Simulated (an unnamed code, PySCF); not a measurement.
Species: C6H13 (charge 0, doublet). It need not be the lowest isomer of its formula. 
Coordinates optimised at B3LYP-D3(BJ)/def2-TZVP (unnamed code):
SMILES: [CH2]C(CC)CC
```xyz
19

C      2.5509     0.0600    -0.3815
C      1.1358     0.4569    -0.7876
C      0.0259    -0.1986     0.0714
C      0.1351     0.1936     1.5035
C     -1.3579     0.1426    -0.5051
C     -2.5033    -0.6164     0.1575
H      2.7752     0.3763     0.6385
H      3.2914     0.5140    -1.0425
H      2.6827    -1.0240    -0.4298
H      1.0240     1.5442    -0.7313
H      0.9633     0.1796    -1.8323
H      0.1673    -1.2845    -0.0043
H      0.7091    -0.3838     2.2140
H     -0.2687     1.1424     1.8365
H     -1.3522    -0.0681    -1.5785
H     -1.5212     1.2212    -0.4050
H     -2.3726    -1.6956     0.0449
H     -2.5538    -0.4012     1.2264
H     -3.4642    -0.3491    -0.2860
```
Charge 0, spin multiplicity 2.


Wanted: enthalpy of formation at 298 K (from the atomisation energy, B3LYP-D3(BJ)/def2-TZVP harmonic zero-point and thermal terms from PySCF, and the atoms' enthalpies of formation in the G2/97 table; no spin-orbit terms, and no core term in the frozen-core levels), in kJ/mol. Correlated levels leave the core frozen unless marked. UHF or UKS for open shells. No spin-orbit coupling. Non-relativistic. The coupled-cluster limit lacks core correlation, which all-electron functionals hold. Basis-set limits of correlation are two-point, X^-3; Hartree-Fock from the larger set. The bracket is a focal-point correction in the basis named.

```json
[
 {"level": "BLYP-D3(BJ)/def2-TZVPD", "program": "unnamed code + dftd3", "enthalpy of formation at 298 K (kJ/mol)": "88.2", "minus last row": "45.4"},
 {"level": "B3LYP-D4/def2-TZVPD", "program": "unnamed code + dftd4", "enthalpy of formation at 298 K (kJ/mol)": "35.8", "minus last row": "-7.0"},
 {"level": "PBE0/def2-TZVPD", "program": "unnamed code", "enthalpy of formation at 298 K (kJ/mol)": "15.7", "minus last row": "-27.1"},
 {"level": "BHLYP-D3(BJ)/def2-TZVPD", "program": "unnamed code + dftd3", "enthalpy of formation at 298 K (kJ/mol)": "172.3", "minus last row": "129.5"},
 {"level": "LC-wPBE-D3(BJ)/def2-TZVPD", "program": "unnamed code + dftd3", "enthalpy of formation at 298 K (kJ/mol)": "7.2", "minus last row": "-35.6"},
 {"level": "B2GP-PLYP-D3(BJ)/def2-TZVPD", "program": "unnamed code + dftd3", "enthalpy of formation at 298 K (kJ/mol)": "126.6", "minus last row": "83.8"},
 {"level": "B2GP-PLYP-D4/def2-TZVPD", "program": "unnamed code + dftd4", "enthalpy of formation at 298 K (kJ/mol)": "131.6", "minus last row": "88.8"},
 {"level": "RI-MP2/CBS(cc-pVTZ,cc-pVQZ)", "program": "unnamed code", "enthalpy of formation at 298 K (kJ/mol)": "-7.6", "minus last row": "-50.4"},
 {"level": "CCSD(T)/STO-3G", "program": "unnamed code", "enthalpy of formation at 298 K (kJ/mol)": "-377.4", "minus last row": "-420.2"},
 {"level": "RI-MP2/CBS(cc-pVTZ,cc-pVQZ)+[CCSD(T)-MP2]/cc-pVTZ", "program": "unnamed code", "enthalpy of formation at 298 K (kJ/mol)": "42.8", "minus last row": "0.0"}
]
```
